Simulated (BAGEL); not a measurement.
# AlH (SMILES [AlH]): CASPT2(4,5)/6-31G(d) (density fitting with cc-pvqz-jkfit, spherical functions)

What is the vertical ionisation energy of AlH at CASPT2(4,5)/6-31G* (density fitting with cc-pvqz-jkfit, spherical functions)? 

The calculation is run with BAGEL 1.2.2.

4 further runs of the same task are left out: 4 set aside as unsound or not needed.

### 1 The structure to begin with

AlH: 2 atoms, total charge 0, spin state singlet. As SMILES, `[AlH]`. The coordinates come from a PBE0-D4/def2-TZVP relaxation.

Bond lengths: Al1–H2 1.665 Å.

### 2 The energy at CASPT2(4,5)/6-31G(d) (density fitting with cc-pvqz-jkfit, spherical functions)

File calc.json:

```json
{ "bagel" : [

{
  "title" : "molecule",
  "basis" : "6-31gs.json",
  "df_basis" : "cc-pvqz-jkfit",
  "angstrom" : true,
  "geometry" : [
    { "atom" : "Al", "xyz" : [       0.000000,       0.000000,      -0.025640 ] },
    { "atom" : "H", "xyz" : [       0.000000,       0.000000,       1.639110 ] }
  ]
},

{ "title" : "hf" },

{ "title" : "casscf", "nstate" : 1, "nact" : 5, "nclosed" : 5, "maxiter" : 200, "natocc" : true },

{ "title" : "print", "file" : "orbitals.molden", "orbitals" : true },

{ "title" : "smith", "method" : "caspt2", "ms" : true, "xms" : true, "sssr" : true, "shift" : 0.0, "ncore" : 5 }

]}
```

The basis set 6-31G* is read from a file made from the Basis Set Exchange's data (not shown).

On the command line:

```bash
BAGEL_NUM_THREADS=1 BAGEL calc.json > calc.out
```

The log of the run:

```text
* using 1 threads per process

  ===============================================================
  ===============================================================

  *** Geometry ***

  { "atom" : "Al", "xyz" : [      0.000000,      0.000000,     -0.048453 ] },
  { "atom" : "H", "xyz" : [      0.000000,      0.000000,      3.097469 ] },

  Number of auxiliary basis functions:      199

  Since a DF basis is specified, we compute 2- and 3-index integrals:
    o Being stored without compression. Storage requirement is 0.001 GB

  Number of basis functions:       20
  Number of electrons      :       14

    * METHOD: MOLECULE                             0.02

  *** RHF ***

  === Nuclear Repulsion ===
     4.1323344278

      * DIIS with orbital gradients will be used.

  === RHF iteration (6-31gs.json) ===
      0       -242.42349933          0.00818974           0.00
      1       -242.43596466          0.00242201           0.00
      2       -242.43714354          0.00066793           0.00
      3       -242.43725213          0.00005032           0.00
      4       -242.43725355          0.00000846           0.00
      5       -242.43725360          0.00000050           0.00
      6       -242.43725360          0.00000008           0.00
      7       -242.43725360          0.00000001           0.00
    * SCF iteration converged.

    * Permanent dipole moment:
           (    0.000000,     0.000000,    -0.158660) a.u.

    * METHOD: HF                                   0.03

  ---------------------------
      CASSCF calculation
  ---------------------------

    * nstate   :      1
    * nclosed  :      5
    * nact     :      5
    * nvirt    :     10
  === CASSCF iteration (6-31gs.json) ===

    * Using the second-order algorithm

      0  0      -242.44956943     3.24e-03      0.00

      1  0      -242.47695695     3.24e-03      0.01

      2  0      -242.48003653     9.83e-04      0.01

      3  0      -242.48007632     3.21e-04      0.01

      4  0      -242.48008054     1.16e-04      0.01

      5  0      -242.48008112     4.28e-05      0.01

      6  0      -242.48008121     1.60e-05      0.01

      7  0      -242.48008122     5.98e-06      0.01

      8  0      -242.48008122     2.25e-06      0.01

      9  0      -242.48008122     8.43e-07      0.01

     10  0      -242.48008122     3.17e-07      0.01

     11  0      -242.48008122     1.19e-07      0.01

     12  0      -242.48008122     4.45e-08      0.01

     13  0      -242.48008122     1.67e-08      0.01

     14  0      -242.48008122     6.37e-09      0.01

    * Second-order optimization converged. *

     guess   0:   closed 11...                open .....

  === FCI iteration ===

      0  0      -242.43655862     1.81e-02      0.00
      1  0      -242.47793467     5.19e-03      0.00
      2  0      -242.48004750     6.52e-04      0.00
      3  0      -242.48008011     1.08e-04      0.00
      4  0      -242.48008121     1.23e-05      0.00
      5  0      -242.48008122     1.60e-06      0.00
      6  0      -242.48008122     2.76e-07      0.00
      7  0      -242.48008122     4.09e-08      0.00
      8  0      -242.48008122     5.02e-09      0.00
      9  0      -242.48008122     2.68e-10      0.00
     10  0 *    -242.48008122     5.98e-12      0.00

     * ci vector, state   0, <S^2> = 0.0000
       22...     0.9645982462
       2.2..    -0.1704319320
       2..2.    -0.1704319320
       .2..2    -0.0928712508

    * METHOD: CASSCF                               0.17

    * METHOD: PRINT                                0.00

  === SMITH program ===

    * freezing 5 orbitals

    * Approximate memory requirement for SMITH calulation per MPI process:
      o Storage requirement for T-amplitude, lambda, and residual is 0.00 GB
      o Storage requirement for MO integrals is 0.00 GB
    * Calculating and saving rdm4f

    * Zeroth order energy : state  0       -1.4320827013

    * CASPT2 iteration is performed using redundant basis

      ---- iteration ----

        0    -0.01334538     0.00652465      0.00
        1    -0.01364011     0.00114332      0.00
        2    -0.01365480     0.00019539      0.00
        3    -0.01365513     0.00003243      0.00
        4    -0.01365515     0.00000833      0.00
        5    -0.01365515     0.00000141      0.00
        6    -0.01365515     0.00000027      0.00

      -------------------

    * CASPT2 energy : state  0     -242.4937363702
        reference weight              0.9913485675

    * METHOD: SMITH                                0.05

  ===============================================================
```

Wall time 0.42 s (1 thread of Arm Neoverse V2, shared host).

### 3 The doublet cation, same level

File calc.json:

```json
{ "bagel" : [

{
  "title" : "molecule",
  "basis" : "6-31gs.json",
  "df_basis" : "cc-pvqz-jkfit",
  "angstrom" : "true",
  "geometry" : [
    { "atom" : "Al", "xyz" : [       0.000000,       0.000000,      -0.025640 ] },
    { "atom" : "H", "xyz" : [       0.000000,       0.000000,       1.639110 ] }
  ]
},

{
  "title" : "hf",
  "charge" : 2
},

{
  "title" : "casscf",
  "nstate" : 1,
  "nact" : 5,
  "nclosed" : 5,
  "charge" : 1,
  "nspin" : 1,
  "maxiter" : 200,
  "natocc" : "true"
},

{
  "title" : "print",
  "file" : "orbitals.molden",
  "orbitals" : "true"
},

{
  "title" : "smith",
  "method" : "caspt2",
  "ms" : "true",
  "xms" : "true",
  "sssr" : "true",
  "shift" : 0.0,
  "ncore" : 5
}

]}
```

The basis set 6-31G* is read from a file made from the Basis Set Exchange's data (not shown).

On the command line:

```bash
BAGEL_NUM_THREADS=1 BAGEL calc.json > calc.out
```

The log of the run:

```text
* using 1 threads per process

  ===============================================================
  ===============================================================

  *** Geometry ***

  { "atom" : "Al", "xyz" : [      0.000000,      0.000000,     -0.048453 ] },
  { "atom" : "H", "xyz" : [      0.000000,      0.000000,      3.097469 ] },

  Number of auxiliary basis functions:      199

  Since a DF basis is specified, we compute 2- and 3-index integrals:
    o Being stored without compression. Storage requirement is 0.001 GB

  Number of basis functions:       20
  Number of electrons      :       14

    * METHOD: MOLECULE                             0.02

  *** RHF ***

  === Nuclear Repulsion ===
     4.1323344278

      * DIIS with orbital gradients will be used.

  === RHF iteration (6-31gs.json) ===
      0       -241.53920119          0.01400871           0.00
      1       -241.56052532          0.00243631           0.00
      2       -241.56141278          0.00037039           0.00
      3       -241.56142956          0.00004012           0.00
      4       -241.56142968          0.00000512           0.00
      5       -241.56142968          0.00000030           0.00
      6       -241.56142968          0.00000003           0.00
      7       -241.56142968          0.00000000           0.00
    * SCF iteration converged.

    * Permanent dipole moment:
           (    0.000000,     0.000000,     0.651354) a.u.

    * METHOD: HF                                   0.03

  ---------------------------
      CASSCF calculation
  ---------------------------

    * nstate   :      1
    * nclosed  :      5
    * nact     :      5
    * nvirt    :     10
  === CASSCF iteration (6-31gs.json) ===

    * Using the second-order algorithm

      0  0      -242.18151447     1.59e-02      0.00

      1  0      -242.19741124     1.63e-03      0.01

      2  0      -242.19821325     3.87e-04      0.01

      3  0      -242.19822766     9.72e-05      0.01

      4  0      -242.19822860     2.43e-05      0.01

      5  0      -242.19822868     6.19e-06      0.01

      6  0      -242.19822868     1.61e-06      0.01

      7  0      -242.19822868     4.24e-07      0.01

      8  0      -242.19822868     1.14e-07      0.01

      9  0      -242.19822868     3.09e-08      0.01

     10  0      -242.19822868     8.59e-09      0.01

    * Second-order optimization converged. *

     guess   0:   closed 1....                open .1...

  === FCI iteration ===

      0  0      -242.16264396     2.34e-02      0.00
      1  0      -242.19609788     5.62e-03      0.00
      2  0      -242.19803089     1.42e-03      0.00
      3  0      -242.19821173     4.23e-04      0.00
      4  0      -242.19822784     1.28e-04      0.00
      5  0      -242.19822867     1.66e-05      0.00
      6  0      -242.19822868     1.47e-06      0.00
      7  0      -242.19822868     1.42e-07      0.00
      8  0      -242.19822868     1.04e-08      0.00
      9  0      -242.19822868     3.57e-10      0.00
     10  0 *    -242.19822868     7.20e-16      0.00

     * ci vector, state   0, <S^2> = 0.7500
       2a...     0.9756144483
       aba..    -0.1145146602
       .a2..     0.0743917666
       a...2     0.0713136025
       a..2.     0.0713136025
       .a.2.     0.0664185733
       .a..2     0.0664185733
       aab..    -0.0588582864
       baa..    -0.0556563738

    * METHOD: CASSCF                               0.11

    * METHOD: PRINT                                0.00

  === SMITH program ===

    * freezing 5 orbitals

    * Approximate memory requirement for SMITH calulation per MPI process:
      o Storage requirement for T-amplitude, lambda, and residual is 0.00 GB
      o Storage requirement for MO integrals is 0.00 GB
    * Calculating and saving rdm4f

    * Zeroth order energy : state  0       -1.8562455118

    * CASPT2 iteration is performed using redundant basis

      ---- iteration ----

        0    -0.00725154     0.00233189      0.00
        1    -0.00730166     0.00026750      0.00
        2    -0.00730263     0.00003547      0.00
        3    -0.00730264     0.00000284      0.00
        4    -0.00730264     0.00000049      0.00

      -------------------

    * CASPT2 energy : state  0     -242.2055313226
        reference weight              0.9955309726

    * METHOD: SMITH                                0.04

  ===============================================================
```

Run time: 0.36 s. Hardware: 1 thread of Arm Neoverse V2, shared host.

### 4 Outcome

Level: CASPT2(4,5)/6-31G* (density fitting with cc-pvqz-jkfit, spherical functions), 5 core orbitals frozen.

| quantity | value |
| --- | --- |
| singlet AlH: total energy | -242.49374 Eh |
| doublet cation: total energy | -242.20553 Eh |
| vertical ionisation energy (to the doublet cation) | 7.842 eV |

**Reading.** Removing an electron at fixed nuclei costs 7.84 eV (757 kJ/mol).
